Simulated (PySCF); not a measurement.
# 2-cyclopenten-1-ol: runs on many settings, part 2 of 2

PySCF 2.14.0. Atoms count from 0.

## Step 3: Shielding tensors: wB97X-D/pcSseg-1

The job: settings as JSON, then the geometry in Å.

```
{"job": {"kind": "nmr", "xc": "wB97X-D", "basis": "pcSseg-1", "pop": false}, "charge": 0, "multiplicity": 1}
O      2.054176    -0.717031    -0.279772
C      0.937197    -0.191821     0.410743
C      0.489929     1.159022    -0.086079
C     -0.795650     1.177107    -0.388413
C     -1.457738    -0.143419    -0.145300
C     -0.284937    -1.091363     0.152733
H      2.773107    -0.077798    -0.238384
H      1.176173    -0.132030     1.488259
H      1.180983     1.981719    -0.163380
H     -1.351715     2.026295    -0.747915
H     -2.045972    -0.466365    -1.005439
H     -2.137279    -0.068227     0.708041
H     -0.486919    -1.753590     0.991325
H     -0.052033    -1.702973    -0.718586
```

With the program's defaults for keys left out, this is: GIAO wB97X-D/pcSseg-1 NMR shielding, non-relativistic, gas phase.

Standard output:

```text
coarse grid: 11480 points
cycle   1  E = -270.2899685588  dE =  1.093e+00  |g| = 6.422e-01  |ddm| = 3.259e+00
cycle   2  E = -270.2901920310  dE = -2.235e-04  |g| = 6.934e-01  |ddm| = 9.952e-01
cycle   3  E = -270.3694812976  dE = -7.929e-02  |g| = 5.142e-02  |ddm| = 5.218e-01
cycle   4  E = -270.3699995773  dE = -5.183e-04  |g| = 2.236e-02  |ddm| = 5.741e-02
cycle   5  E = -270.3701221253  dE = -1.225e-04  |g| = 4.493e-03  |ddm| = 2.474e-02
cycle   6  E = -270.3701276521  dE = -5.527e-06  |g| = 9.048e-04  |ddm| = 6.293e-03
final grid: 110224 points
cycle   7  E = -270.4190114090  dE = -1.519e-04  |g| = 3.972e-03  |ddm| = 4.632e-02
cycle   8  E = -270.4190144401  dE = -3.031e-06  |g| = 3.142e-03  |ddm| = 9.408e-03
cycle   9  E = -270.4190166157  dE = -2.176e-06  |g| = 5.539e-04  |ddm| = 2.581e-03
cycle  10  E = -270.4190167035  dE = -8.783e-08  |g| = 3.304e-04  |ddm| = 1.175e-03
cycle  11  E = -270.4190167266  dE = -2.309e-08  |g| = 3.689e-05  |ddm| = 3.026e-04
cycle  12  E = -270.4190167275  dE = -8.834e-10  |g| = 7.289e-06  |ddm| = 1.283e-04
converged SCF energy = -270.4190167275

GIAO shielding tensors (ppm)
atom      isotropic    diamagn.    paramagn.     s11        s22        s33       span
  0 O      274.430     387.795    -113.365    229.410    260.009    333.870    104.461
  1 C      104.212     243.234    -139.021     74.834    104.414    133.389     58.555
  2 C       44.053     256.658    -212.605    -63.587     65.714    130.032    193.619
  3 C       45.402     255.047    -209.645    -66.243     57.228    145.220    211.464
  4 C      151.524     247.063     -95.539    127.539    154.534    172.498     44.958
  5 C      152.513     245.850     -93.337    122.779    157.782    176.979     54.200
  6 H       31.176      31.293      -0.117     21.874     27.898     43.755     21.881
  7 H       26.517      30.158      -3.641     22.994     26.626     29.931      6.936
  8 H       26.026      32.090      -6.064     24.256     26.187     27.635      3.379
  9 H       25.821      30.948      -5.127     24.395     25.589     27.478      3.083
 10 H       29.280      29.430      -0.150     24.886     27.407     35.548     10.663
 11 H       29.429      29.446      -0.018     25.169     27.412     35.705     10.536
 12 H       29.448      29.629      -0.181     25.127     28.127     35.090      9.963
 13 H       29.911      29.833       0.078     25.321     29.429     34.982      9.662
```

It took 15 s on 1 thread, shared host.

The references, computed at this level on geometries of the same kind, shield at (ppm): ¹H TMS 31.83, ¹³C TMS 187.1, ¹⁷O H2O 334.7. Their shielding less the atom's gives the shift. The references are single molecules in the gas phase, so shifts against H2O, NH3, PH3, H3PO4 or CFCl3 are not on the usual liquid scales and can be off by tens of ppm.

| atoms | environment | σ (ppm) | δ (ppm) |
| --- | --- | --- | --- |
| C2 | alkene CH | 44.1 | 143.0 |
| C3 | alkene CH | 45.4 | 141.7 |
| C1 | allylic sp3 CH bonded to O | 104.2 | 82.9 |
| C4 | allylic sp3 CH2 | 151.5 | 35.5 |
| C5 | sp3 CH2 in a ring | 152.5 | 34.6 |
| H9 | hydrogen on an alkene CH | 25.82 | 6.01 |
| H8 | hydrogen on an alkene CH | 26.03 | 5.81 |
| H7 | hydrogen on an allylic sp3 CH bonded to O | 26.52 | 5.31 |
| H10 | hydrogen on an allylic sp3 CH2 | 29.28 | 2.55 |
| H11 | hydrogen on an allylic sp3 CH2 | 29.43 | 2.40 |
| H12 | hydrogen on an sp3 CH2 in a ring | 29.45 | 2.38 |
| H13 | hydrogen on an sp3 CH2 in a ring | 29.91 | 1.92 |
| H6 | hydrogen on an alcohol oxygen | 31.18 | 0.66 |
| O0 | alcohol oxygen | 274.4 | 60.3 |

Ring of atoms C1, C2, C3, C4, C5: NICS(0) -2.5, NICS(1) -3.3, NICS(1)zz -3.0 ppm (means of both faces).

## Step 4: J couplings: TPSS/pcJ-1

Same as in step 3 but for these lines:

```diff
@@ -1,2 +1,2 @@
-{"job": {"kind": "nmr", "xc": "wB97X-D", "basis": "pcSseg-1", "pop": false}, "charge": 0, "multiplicity": 1}
+{"job": {"kind": "j", "xc": "TPSS", "basis": "pcJ-1", "scf": {"max_cycle": 83}}, "charge": 0, "multiplicity": 1}
 O      2.054176    -0.717031    -0.279772
```

Method: TPSS/pcJ-1.

Standard output:

```text
NotImplementedError: meta-GGA kernel
```

Wall time 28 s (1 thread, shared host).

Why it failed: This response code has no terms for the kinetic-energy density, so it refuses meta-GGA functionals here. The remedy is to take a GGA or a hybrid, or another code.

## Step 5: NMR shieldings: PBE0/3-21G

Same as in step 4 but for these lines:

```diff
@@ -1,2 +1,2 @@
-{"job": {"kind": "j", "xc": "TPSS", "basis": "pcJ-1", "scf": {"max_cycle": 83}}, "charge": 0, "multiplicity": 1}
+{"job": {"kind": "nmr", "xc": "PBE0", "basis": "3-21G", "pop": false, "grid": 4}, "charge": 0, "multiplicity": 1}
 O      2.054176    -0.717031    -0.279772
```

With the program's defaults for keys left out, this is: GIAO PBE0/3-21G NMR shielding, non-relativistic, gas phase.

Standard output:

```text
coarse grid: 11480 points
cycle   1  E = -268.6453057961  dE =  7.764e-01  |g| = 5.969e-01  |ddm| = 3.641e+00
cycle   2  E = -268.6151985309  dE =  3.011e-02  |g| = 7.453e-01  |ddm| = 1.401e+00
cycle   3  E = -268.7158844802  dE = -1.007e-01  |g| = 5.664e-02  |ddm| = 8.207e-01
cycle   4  E = -268.7165158613  dE = -6.314e-04  |g| = 2.410e-02  |ddm| = 1.128e-01
cycle   5  E = -268.7166604630  dE = -1.446e-04  |g| = 3.664e-03  |ddm| = 3.665e-02
cycle   6  E = -268.7166629614  dE = -2.498e-06  |g| = 2.089e-03  |ddm| = 6.085e-03
final grid: 296968 points
cycle   7  E = -268.7356428392  dE = -1.965e-05  |g| = 7.210e-03  |ddm| = 1.927e-02
cycle   8  E = -268.7356329741  dE =  9.865e-06  |g| = 9.728e-03  |ddm| = 2.027e-02
cycle   9  E = -268.7356553973  dE = -2.242e-05  |g| = 1.239e-03  |ddm| = 1.196e-02
cycle  10  E = -268.7356557881  dE = -3.908e-07  |g| = 1.597e-04  |ddm| = 1.470e-03
cycle  11  E = -268.7356557925  dE = -4.435e-09  |g| = 8.923e-05  |ddm| = 2.519e-04
cycle  12  E = -268.7356557941  dE = -1.549e-09  |g| = 8.721e-06  |ddm| = 9.367e-05
cycle  13  E = -268.7356557941  dE = -1.313e-11  |g| = 3.534e-06  |ddm| = 1.496e-05
converged SCF energy = -268.7356557941

GIAO shielding tensors (ppm)
atom      isotropic    diamagn.    paramagn.     s11        s22        s33       span
  0 O      294.954     383.760     -88.806    252.824    269.184    362.854    110.030
  1 C      134.814     237.410    -102.596    107.753    135.465    161.224     53.471
  2 C       87.492     252.403    -164.911      2.859    103.077    156.539    153.680
  3 C       88.439     251.141    -162.702      0.823     95.584    168.909    168.086
  4 C      176.347     242.324     -65.977    153.176    179.739    196.127     42.951
  5 C      177.543     239.642     -62.099    149.984    182.610    200.035     50.051
  6 H       33.752      30.818       2.934     24.945     30.382     45.928     20.983
  7 H       27.837      29.351      -1.515     24.259     27.139     32.113      7.855
  8 H       27.677      30.804      -3.126     26.459     27.618     28.955      2.497
  9 H       27.433      30.152      -2.719     26.023     26.956     29.319      3.297
 10 H       30.505      30.022       0.483     25.613     28.490     37.413     11.800
 11 H       30.665      29.820       0.845     26.110     28.431     37.453     11.343
 12 H       30.637      29.964       0.673     25.787     29.183     36.942     11.155
 13 H       30.906      28.884       2.022     25.569     30.345     36.804     11.235
```

Run time: 11 s. Hardware: 1 thread, shared host.

In short: δ C2 122.0, C3 121.1, C1 74.7, C4 33.2, H9 5.84, H8 5.59 ppm.

## Step 6: Nuclear shieldings: OLYP/aug-cc-pVDZ

Same as in step 5 but for these lines:

```diff
@@ -1,2 +1,2 @@
-{"job": {"kind": "nmr", "xc": "PBE0", "basis": "3-21G", "pop": false, "grid": 4}, "charge": 0, "multiplicity": 1}
+{"job": {"kind": "nmr", "xc": "OLYP", "basis": "aug-cc-pVDZ", "pop": true, "scf": {"guess": "vsap"}}, "charge": 0, "multiplicity": 1}
 O      2.054176    -0.717031    -0.279772
```

With the program's defaults for keys left out, this is: GIAO OLYP/aug-cc-pVDZ NMR shielding, non-relativistic, gas phase.

Standard output:

```text
final grid: 110224 points
cycle   1  E = -253.7802953583  dE =  1.521e+01  |g| = 6.646e+00  |ddm| = 3.448e+02
cycle   2  E = -240.6195630914  dE =  1.316e+01  |g| = 9.105e+00  |ddm| = 3.434e+02
cycle   3  E = -257.2612465638  dE = -1.664e+01  |g| = 6.203e+00  |ddm| = 4.733e+01
cycle   4  E = -262.7893484073  dE = -5.528e+00  |g| = 4.693e+00  |ddm| = 2.524e+01
cycle   5  E = -270.2885863051  dE = -7.499e+00  |g| = 7.968e-01  |ddm| = 1.033e+01
cycle   6  E = -270.4376135798  dE = -1.490e-01  |g| = 4.045e-01  |ddm| = 2.968e+00
cycle   7  E = -270.4692233411  dE = -3.161e-02  |g| = 1.895e-01  |ddm| = 1.633e+00
cycle   8  E = -270.4775869781  dE = -8.364e-03  |g| = 3.229e-02  |ddm| = 5.737e-01
cycle   9  E = -270.4777939829  dE = -2.070e-04  |g| = 1.309e-02  |ddm| = 1.315e-01
cycle  10  E = -270.4778295625  dE = -3.558e-05  |g| = 6.256e-03  |ddm| = 4.335e-02
cycle  11  E = -270.4778400483  dE = -1.049e-05  |g| = 1.536e-03  |ddm| = 1.583e-02
cycle  12  E = -270.4778405623  dE = -5.140e-07  |g| = 3.257e-04  |ddm| = 3.927e-03
cycle  13  E = -270.4778405823  dE = -2.006e-08  |g| = 1.015e-04  |ddm| = 9.344e-04
cycle  14  E = -270.4778405841  dE = -1.787e-09  |g| = 6.542e-05  |ddm| = 4.277e-04
cycle  15  E = -270.4778405853  dE = -1.150e-09  |g| = 8.283e-06  |ddm| = 1.927e-04
cycle  16  E = -270.4778405853  dE = -1.302e-11  |g| = 3.982e-06  |ddm| = 3.481e-05
converged SCF energy = -270.4778405853

GIAO shielding tensors (ppm)
atom      isotropic    diamagn.    paramagn.     s11        s22        s33       span
  0 O      262.695     391.347    -128.652    223.307    254.936    309.841     86.534
  1 C      111.271     227.881    -116.610     83.221    112.289    138.305     55.085
  2 C       63.305     214.215    -150.910    -24.485     77.006    137.395    161.880
  3 C       66.538     218.982    -152.444    -23.938     70.726    152.827    176.765
  4 C      156.468     235.011     -78.543    132.191    158.719    178.492     46.301
  5 C      159.866     227.562     -67.696    131.852    165.312    182.433     50.582
  6 H       31.187      33.516      -2.329     22.460     28.379     42.722     20.262
  7 H       26.139      26.815      -0.675     22.796     26.415     29.207      6.410
  8 H       26.057      35.347      -9.290     24.095     26.743     27.334      3.238
  9 H       25.756      35.980     -10.225     24.630     25.682     26.956      2.326
 10 H       29.037      29.009       0.028     24.928     27.614     34.569      9.641
 11 H       29.176      27.618       1.558     25.069     27.644     34.815      9.746
 12 H       29.368      30.176      -0.809     25.515     28.225     34.364      8.849
 13 H       30.163      28.487       1.676     25.851     29.994     34.642      8.790
```

It took 48 s on 1 thread, shared host.

In short: δ C2 130.5, C3 127.3, C1 82.5, C4 37.3, H9 6.16, H8 5.86 ppm.

## Step 7: Side by side: NMR shifts

Shifts (ppm) of some atoms, chosen among heavy atoms and hydrogens apart, with basis size and wall time:

| run | C2 | C3 | C1 | C4 | H13 | H6 | O0 | functions | time |
| --- | --- | --- | --- | --- | --- | --- | --- | --- | --- |
| wB97X-D/pcSseg-1 | 143.0 | 141.7 | 82.9 | 35.5 | 1.92 | 0.66 | 60.3 | 142 | 15 s |
| PBE0/3-21G | 122.0 | 121.1 | 74.7 | 33.2 | 2.36 | -0.48 | 37.1 | 70 | 11 s |
| OLYP/aug-cc-pVDZ | 130.5 | 127.3 | 82.5 | 37.3 | 1.75 | 0.73 | 72.6 | 210 | 48 s |

## Step 8: Results

What follows sums up all 2 parts.

| quantity | value |
| --- | --- |
| largest coupling of the table (X3LYP/6-31++G**) | ¹J(C,H) C2–H8, 171.0 Hz |
| ¹³C shifts against TMS (wB97X-D/pcSseg-1) | 143.0, 141.7, 82.9, 35.5, 34.6 ppm |
| ¹H shifts against TMS (wB97X-D/pcSseg-1) | 6.01, 5.81, 5.31, 2.55, 2.40, 2.38, 1.92, 0.66 ppm |
| ¹⁷O shifts against H2O (wB97X-D/pcSseg-1) | 60.3 ppm |
| range of the shift of O0 | 37.1 to 72.6 ppm |
| property runs in this session | 5, of which 1 failed and 0 gave unsound results |

Single values in the summary come from the first run of each kind that ended normally (X3LYP/6-31++G**; wB97X-D/pcSseg-1), which need not be the best level. Of the pairs tabulated at X3LYP/6-31++G**, C2–H8 couples most strongly (171.0 Hz; Fermi contact 170.0 Hz). Couplings across rotatable bonds belong to this one conformer; where others are populated, the observed values are averages. At wB97X-D/pcSseg-1: The largest span, 211 ppm, is at C3, where the paramagnetic term is -210 ppm. Across the 3 runs the shift of O0 moves most, between 37.1 (PBE0/3-21G) and 72.6 ppm (OLYP/aug-cc-pVDZ). Couplings from bases without tight functions are rough.
